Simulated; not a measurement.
How the cohesive energy of Ga₂S₃ (Cc, No. 9) moves with the method

No measured value is used here.

| level (code) | value (eV/atom) | cell (Å³/atom) |
|---|---|---|
| LDA | 4.39 | 20.44 |
| PBE-D3(BJ) | 3.82 | 21.37 |
| r²SCAN+rVV10 | (withheld) | 21.44 |

Question: Some entries are withheld; supply them.

Answer: 
- r²SCAN+rVV10, value (eV/atom): 3.87

Each level is taken at its own relaxed cell. Cutoffs differ between the levels. The program's density-functional and Hartree–Fock values are scalar-relativistic unless marked +SOC, with PAW data made under PBE.
